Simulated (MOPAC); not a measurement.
# MNDOD run of C3H4N2O (SMILES NC1=NC=C1O), part 2 of 2

MOPAC 23.2.5. Earlier steps stand in the parts before.

## 3. The doublet cation: a geometry optimisation at MNDOD

The input, c3h4n2o.mop:

```
MNDOD GNORM=0.05 CYCLES=300 CHARGE=1 DISP UHF AUX(PRECISION=9) THREADS=1
job C3H4N2O

N 0.069612 1 -1.802479 1 -0.713344 1
C 0.078043 1 -0.704555 1 0.120127 1
N 0.390812 1 -0.559300 1 1.401712 1
C 0.272764 1 0.913467 1 1.237604 1
C -0.054684 1 0.816550 1 -0.084720 1
O -0.390142 1 1.532397 1 -1.157206 1
H -0.063054 1 -2.678228 1 -0.236035 1
H -0.592793 1 -1.719862 1 -1.464978 1
H 0.439663 1 1.648096 1 2.000738 1
H -0.135993 1 2.443721 1 -1.068407 1
```

Launch:

```sh
$ mopac c3h4n2o.mop
```

c3h4n2o.out:

```text
MOPAC v23.2.5
MNDOD CALCULATION RESULTS

 *  MNDOD      - The MNDOD Hamiltonian to be used
 *  UHF        - UNRESTRICTED HARTREE-FOCK CALCULATION
 *
 *
 *
 *                 CHARGE ON SYSTEM = +1
 *
 *
 *
 *  THREADS=1  - MULTI-THREADING NOT USED
 *  CYCLES=    - DO A MAXIMUM OF 300 STEPS
 *  GNORM      - EXIT WHEN GRADIENT NORM DROPS BELOW 0.050
 *  AUX        - OUTPUT AUXILIARY INFORMATION
 *  DISP       - PRINT DISPERSION AND HYDROGEN BOND ENERGIES
MNDOD GNORM=0.05 CYCLES=300 CHARGE=1 DISP UHF AUX(PRECISION=9) THREADS=1
 job C3H4N2O

   ATOM   CHEMICAL          X               Y               Z
  NUMBER   SYMBOL      (ANGSTROMS)     (ANGSTROMS)     (ANGSTROMS)

     1       N          0.06961200  *  -1.80247900  *  -0.71334400  *
     2       C          0.07804300  *  -0.70455500  *   0.12012700  *
     3       N          0.39081200  *  -0.55930000  *   1.40171200  *
     4       C          0.27276400  *   0.91346700  *   1.23760400  *
     5       C         -0.05468400  *   0.81655000  *  -0.08472000  *
     6       O         -0.39014200  *   1.53239700  *  -1.15720600  *
     7       H         -0.06305400  *  -2.67822800  *  -0.23603500  *
     8       H         -0.59279300  *  -1.71986200  *  -1.46497800  *
     9       H          0.43966300  *   1.64809600  *   2.00073800  *
    10       H         -0.13599300  *   2.44372100  *  -1.06840700  *

          CARTESIAN COORDINATES

    NO.       ATOM           X           Y           Z

     1         N          0.0696     -1.8025     -0.7133
     2         C          0.0780     -0.7046      0.1201
     3         N          0.3908     -0.5593      1.4017
     4         C          0.2728      0.9135      1.2376
     5         C         -0.0547      0.8165     -0.0847
     6         O         -0.3901      1.5324     -1.1572
     7         H         -0.0631     -2.6782     -0.2360
     8         H         -0.5928     -1.7199     -1.4650
     9         H          0.4397      1.6481      2.0007
    10         H         -0.1360      2.4437     -1.0684

           Empirical Formula: C3 H4 N2 O  =    10 atoms

      MOLECULAR POINT GROUP   :   C1

          UHF CALCULATION, NO. OF ALPHA ELECTRONS =   16
                           NO. OF BETA  ELECTRONS =   15

          Geometry optimization using EF

          DIAGONAL MATRIX USED AS START HESSIAN

 CYCLE:     1 TIME:   0.000 TIME LEFT:  2.00D  GRAD.:   245.221 HEAT:  225.9495
 CYCLE:     2 TIME:   0.008 TIME LEFT:  2.00D  GRAD.:   174.256 HEAT:  214.3798
 CYCLE:     3 TIME:   0.000 TIME LEFT:  2.00D  GRAD.:   218.214 HEAT:  213.4250
 CYCLE:     4 TIME:   0.000 TIME LEFT:  2.00D  GRAD.:   101.427 HEAT:  207.6685
 CYCLE:     5 TIME:   0.008 TIME LEFT:  2.00D  GRAD.:    74.406 HEAT:  205.8453
 CYCLE:     6 TIME:   0.000 TIME LEFT:  2.00D  GRAD.:    72.627 HEAT:  204.7496
 CYCLE:     7 TIME:   0.000 TIME LEFT:  2.00D  GRAD.:    76.732 HEAT:  203.4719
 CYCLE:     8 TIME:   0.000 TIME LEFT:  2.00D  GRAD.:    76.618 HEAT:  202.9710
 CYCLE:     9 TIME:   0.000 TIME LEFT:  2.00D  GRAD.:    77.963 HEAT:  202.3126
 CYCLE:    10 TIME:   0.008 TIME LEFT:  2.00D  GRAD.:    30.231 HEAT:  201.3962
 CYCLE:    11 TIME:   0.000 TIME LEFT:  2.00D  GRAD.:    29.228 HEAT:  201.2554
 CYCLE:    12 TIME:   0.000 TIME LEFT:  2.00D  GRAD.:    13.482 HEAT:  201.0534
 CYCLE:    13 TIME:   0.008 TIME LEFT:  2.00D  GRAD.:    14.021 HEAT:  201.0090
 CYCLE:    14 TIME:   0.000 TIME LEFT:  2.00D  GRAD.:     6.934 HEAT:  200.9370
 CYCLE:    15 TIME:   0.000 TIME LEFT:  2.00D  GRAD.:     9.040 HEAT:  200.8780
 CYCLE:    16 TIME:   0.000 TIME LEFT:  2.00D  GRAD.:     9.009 HEAT:  200.8512
 CYCLE:    17 TIME:   0.000 TIME LEFT:  2.00D  GRAD.:     6.078 HEAT:  200.8260
 CYCLE:    18 TIME:   0.000 TIME LEFT:  2.00D  GRAD.:     5.140 HEAT:  200.7940
 CYCLE:    19 TIME:   0.008 TIME LEFT:  2.00D  GRAD.:     5.670 HEAT:  200.7515
 CYCLE:    20 TIME:   0.000 TIME LEFT:  2.00D  GRAD.:     5.710 HEAT:  200.7019
 CYCLE:    21 TIME:   0.000 TIME LEFT:  2.00D  GRAD.:     5.369 HEAT:  200.6599
 CYCLE:    22 TIME:   0.000 TIME LEFT:  2.00D  GRAD.:     2.663 HEAT:  200.6451
 CYCLE:    23 TIME:   0.000 TIME LEFT:  2.00D  GRAD.:     3.084 HEAT:  200.6313
 CYCLE:    24 TIME:   0.000 TIME LEFT:  2.00D  GRAD.:     4.582 HEAT:  200.6031
 CYCLE:    25 TIME:   0.000 TIME LEFT:  2.00D  GRAD.:     3.733 HEAT:  200.5755
 CYCLE:    26 TIME:   0.008 TIME LEFT:  2.00D  GRAD.:     2.002 HEAT:  200.5602
 CYCLE:    27 TIME:   0.000 TIME LEFT:  2.00D  GRAD.:     0.942 HEAT:  200.5544
 CYCLE:    28 TIME:   0.000 TIME LEFT:  2.00D  GRAD.:     0.820 HEAT:  200.5528
 CYCLE:    29 TIME:   0.000 TIME LEFT:  2.00D  GRAD.:     0.678 HEAT:  200.5515
 CYCLE:    30 TIME:   0.000 TIME LEFT:  2.00D  GRAD.:     0.632 HEAT:  200.5503
 CYCLE:    31 TIME:   0.000 TIME LEFT:  2.00D  GRAD.:     0.521 HEAT:  200.5495
 CYCLE:    32 TIME:   0.008 TIME LEFT:  2.00D  GRAD.:     0.323 HEAT:  200.5492
 CYCLE:    33 TIME:   0.000 TIME LEFT:  2.00D  GRAD.:     0.249 HEAT:  200.5489
 CYCLE:    34 TIME:   0.000 TIME LEFT:  2.00D  GRAD.:     0.278 HEAT:  200.5488
 CYCLE:    35 TIME:   0.000 TIME LEFT:  2.00D  GRAD.:     0.282 HEAT:  200.5487
 CYCLE:    36 TIME:   0.000 TIME LEFT:  2.00D  GRAD.:     0.213 HEAT:  200.5486
 CYCLE:    37 TIME:   0.000 TIME LEFT:  2.00D  GRAD.:     0.227 HEAT:  200.5485
 CYCLE:    38 TIME:   0.000 TIME LEFT:  2.00D  GRAD.:     0.177 HEAT:  200.5484
 CYCLE:    39 TIME:   0.000 TIME LEFT:  2.00D  GRAD.:     0.132 HEAT:  200.5482
 CYCLE:    40 TIME:   0.008 TIME LEFT:  2.00D  GRAD.:     0.112 HEAT:  200.5481
 CYCLE:    41 TIME:   0.000 TIME LEFT:  2.00D  GRAD.:     0.106 HEAT:  200.5481
 CYCLE:    42 TIME:   0.000 TIME LEFT:  2.00D  GRAD.:     0.076 HEAT:  200.5480
 CYCLE:    43 TIME:   0.000 TIME LEFT:  2.00D  GRAD.:     0.060 HEAT:  200.5480
 CYCLE:    44 TIME:   0.000 TIME LEFT:  2.00D  GRAD.:     0.429 HEAT:  200.5480
 CYCLE:    45 TIME:   0.000 TIME LEFT:  2.00D  GRAD.:     0.172 HEAT:  200.5480
 CYCLE:    46 TIME:   0.000 TIME LEFT:  2.00D  GRAD.:     0.133 HEAT:  200.5480
 CYCLE:    47 TIME:   0.008 TIME LEFT:  2.00D  GRAD.:     0.070 HEAT:  200.5480
 CYCLE:    48 TIME:   0.000 TIME LEFT:  2.00D  GRAD.:     0.045 HEAT:  200.5480

     GRADIENT =  0.04536 IS LESS THAN CUTOFF =  0.05000

 -------------------------------------------------------------------------------
 MNDOD GNORM=0.05 CYCLES=300 CHARGE=1 DISP UHF AUX(PRECISION=9) THREADS=1
 job C3H4N2O

     GEOMETRY OPTIMISED USING EIGENVECTOR FOLLOWING (EF).
     SCF FIELD WAS ACHIEVED

                              MNDOD CALCULATION

          FINAL HEAT OF FORMATION =        200.54796 KCAL/MOL =     839.09267 KJ/MOL

          TOTAL ENERGY            =     -26914.08893 KCAL/MOL = ELECTRONIC ENERGY + CORE-CORE REPULSION
          ENERGY OF ATOMS         =      27114.63689 KCAL/MOL
                              SUM =        200.54796 KCAL/MOL
          DISPERSION ENERGY       =          0.00000 KCAL/MOL
                              SUM =        200.54796 KCAL/MOL = FINAL HEAT OF FORMATION

          TOTAL ENERGY            =      -1167.08247 EV
          ELECTRONIC ENERGY       =      -3832.71534 EV
          CORE-CORE REPULSION     =       2665.63287 EV
          COSMO AREA              =        115.52 SQUARE ANGSTROMS
          COSMO VOLUME            =         99.48 CUBIC ANGSTROMS

          GRADIENT NORM           =          0.04536          =       0.01434 PER ATOM
          IONIZATION POTENTIAL    =         14.669485 EV
          ALPHA SOMO LUMO (EV)    =        -14.669 -6.294
          BETA  SOMO LUMO (EV)    =        -16.696 -6.732
          NO. OF ALPHA ELECTRONS  =         16
          NO. OF BETA  ELECTRONS  =         15
          MOLECULAR WEIGHT        =         84.0774         POINT GROUP:  Cs

          MOLECULAR DIMENSIONS (Angstroms)

            Atom       Atom       Distance
            H    10    H     7     5.23763
            H     9    H     8     4.25208
            O     6    H     9     0.00171

          SCF CALCULATIONS        =         58

          WALL-CLOCK TIME         =      0.070 SECONDS
          COMPUTATION TIME        =      0.072 SECONDS

   ATOM   CHEMICAL          X               Y               Z
  NUMBER   SYMBOL      (ANGSTROMS)     (ANGSTROMS)     (ANGSTROMS)

     1       N         -0.07260596  *  -1.78175282  *  -0.64508281  *
     2       C          0.05583645  *  -0.67803096  *   0.03993651  *
     3       N          0.40396911  *  -0.49944178  *   1.43613179  *
     4       C          0.31352820  *   0.84498922  *   1.30023082  *
     5       C         -0.04959080  *   0.79855430  *  -0.13300737  *
     6       O         -0.34618852  *   1.52576872  *  -1.17764516  *
     7       H          0.07043581  *  -2.69273179  *  -0.22947977  *
     8       H         -0.32104505  *  -1.77589986  *  -1.62331061  *
     9       H          0.46770712  *   1.62750217  *   2.03272906  *
    10       H         -0.34491947  *   2.46780820  *  -1.02264347  *

                             CARTESIAN COORDINATES

   1    N       -0.072605956    -1.781752822    -0.645082809
   2    C        0.055836451    -0.678030962     0.039936507
   3    N        0.403969113    -0.499441777     1.436131792
   4    C        0.313528199     0.844989222     1.300230817
   5    C       -0.049590802     0.798554296    -0.133007371
   6    O       -0.346188517     1.525768717    -1.177645165
   7    H        0.070435811    -2.692731789    -0.229479773
   8    H       -0.321045050    -1.775899861    -1.623310614
   9    H        0.467707124     1.627502173     2.032729063
  10    H       -0.344919469     2.467808196    -1.022643466

           Empirical Formula: C3 H4 N2 O  =    10 atoms

      MOLECULAR POINT GROUP   :   Cs

          ALPHA EIGENVALUES
 -50.64229 -46.86972 -42.28141 -32.48467 -30.84949 -26.87438 -25.34221 -25.15484
 -22.12708 -21.51635 -21.00463 -19.82471 -18.90494 -17.76653 -17.71461 -14.66949
  -6.29392  -4.37374  -3.95910  -3.27009  -2.64473  -1.90036  -0.92293  -0.55793
  -0.30738   0.02695   0.30434   1.35420

           BETA EIGENVALUES
 -50.10256 -46.48906 -42.11245 -31.52024 -30.91738 -26.73521 -25.22643 -25.10840
 -21.84702 -20.95409 -20.66792 -18.81789 -18.77473 -17.38404 -16.69649  -6.73212
  -5.50772  -3.80738  -3.26512  -2.97933  -2.51504  -1.64007  -0.83950  -0.46612
  -0.21153   0.06028   0.39595   1.66153

              NET ATOMIC CHARGES AND DIPOLE CONTRIBUTIONS

  ATOM NO.   TYPE          CHARGE      No. of ELECS.   s-Pop       p-Pop
    1          N          -0.118445        5.1184     1.43012     3.68833
    2          C           0.304914        3.6951     1.25483     2.44025
    3          N          -0.148689        5.1487     1.80663     3.34206
    4          C           0.187071        3.8129     1.27802     2.53491
    5          C          -0.070196        4.0702     1.23522     2.83497
    6          O          -0.125274        6.1253     1.78533     4.33995
    7          H           0.268547        0.7315     0.73145
    8          H           0.260840        0.7392     0.73916
    9          H           0.179937        0.8201     0.82006
   10          H           0.261294        0.7387     0.73871
 DIPOLE           X         Y         Z       TOTAL
 POINT-CHG.    -0.159    -1.455    -0.871     1.704
 HYBRID        -0.196     0.766    -0.646     1.021
 SUM           -0.355    -0.689    -1.517     1.704

          ATOMIC ORBITAL ELECTRON POPULATIONS

     Atom    s        px        py        pz
    1  N   1.43012   1.47066   1.07742   1.14025
    2  C   1.25483   0.67975   0.85210   0.90841
    3  N   1.80663   1.18689   1.10661   1.04856
    4  C   1.27802   0.73342   0.93168   0.86982
    5  C   1.23522   1.11218   0.84561   0.87718
    6  O   1.78533   1.76383   1.21037   1.36575
    7  H   0.73145
    8  H   0.73916
    9  H   0.82006
   10  H   0.73871

                    (SZ)    =    0.500000
                    (S**2)  =    0.860159

          ATOMIC ORBITAL SPIN POPULATIONS

    Atom   Total    s     px     py     pz
         Atomic
    1  N  0.0991  0.005  0.080  0.004  0.009
    2  C -0.1136 -0.014 -0.048 -0.025 -0.026
    3  N  0.4482  0.010  0.382  0.020  0.037
    4  C -0.3786 -0.023 -0.271 -0.025 -0.060
    5  C  0.7661  0.047  0.614  0.035  0.071
    6  O  0.1774  0.008  0.177  0.003 -0.010
    7  H -0.0057 -0.006
    8  H -0.0050 -0.005
    9  H  0.0156  0.016
   10  H -0.0035 -0.004

 *                    *
 * JOB ENDED NORMALLY *
 *                    *

 TOTAL JOB TIME:             0.07 SECONDS

 == MOPAC DONE ==
```

Wall time 0.1 s (1 thread of Intel Xeon 6975P-C (Granite Rapids), shared host).

The path in brief:

```csv
step,energy from the first frame kept (eV),largest force (eV/Å)
0,0.0000,5.4271
2,-0.5431,5.2321
4,-0.8718,1.9744
6,-0.9747,2.1458
8,-1.0250,1.7556
10,-1.0708,0.8446
12,-1.0815,0.3312
14,-1.0872,0.2065
16,-1.0895,0.1540
18,-1.0927,0.1074
20,-1.0967,0.1304
22,-1.0979,0.0725
24,-1.1003,0.1138
26,-1.1012,0.0224
28,-1.1014,0.0139
30,-1.1014,0.0127
32,-1.1015,0.0048
34,-1.1015,0.0076
36,-1.1015,0.0064
38,-1.1015,0.0028
40,-1.1015,0.0029
42,-1.1015,0.0011
44,-1.1015,0.0044
46,-1.1015,0.0016
47,-1.1015,0.0009
```

After the run. Bond lengths: N1–C2 1.305 Å, C2–N3 1.450 Å, N3–C4 1.354 Å, C2–C5 1.490 Å, C4–C5 1.479 Å, C5–O6 1.307 Å, N1–H7 1.011 Å, N1–H8 1.009 Å, C4–H9 1.083 Å, O6–H10 0.955 Å. Some angles: N1–C2–N3 129.3°, N1–C2–C5 140.3°, N3–C2–C5 90.4°, C2–N3–C4 90.6°, N3–C4–C5 94.7°, C2–C5–C4 84.3°, C2–C5–O6 131.3°, C4–C5–O6 144.4°, C2–N1–H7 122.1°, C2–N1–H8 121.9°.

## 4. What came out

This closing draws on all 2 parts.

At MNDOD:

| quantity | value |
| --- | --- |
| run 1, MNDOD: total energy at the end | -43.14650 Eh |
| run 1, MNDOD: dipole moment | 2.19 D |
| run 1, MNDOD: HOMO energy | -8.53 eV |
| run 1, MNDOD: LUMO energy | -0.28 eV |
| run 1, MNDOD: HOMO–LUMO gap | 8.25 eV |
| run 1, MNDOD: heat of formation | 39.3 kcal/mol |
| doublet cation: total energy at the end | -42.88949 Eh |
| doublet cation: HOMO energy (over α and β) | -14.67 eV |
| doublet cation: LUMO energy (over α and β) | -6.73 eV |
| doublet cation: heat of formation | 200.5 kcal/mol |
| doublet cation: ⟨S²⟩ | 0.860 |
| adiabatic ionisation energy (to the doublet cation, no zero-point term) | 6.994 eV |

What this shows: The adiabatic ionisation energy (to the doublet cation, no zero-point term) is 6.99 eV (675 kJ/mol). The optimisation (run 1, MNDOD) took 53 steps and changed the energy by -0.420 eV. Mulliken charges (run 1, MNDOD) run from -0.35 on N1 to +0.25 on H10. ⟨S²⟩ (doublet cation) is 0.86 where a pure doublet has 0.75: the reference is spin-contaminated. The optimisation (doublet cation) took 47 steps and changed the energy by -1.102 eV.
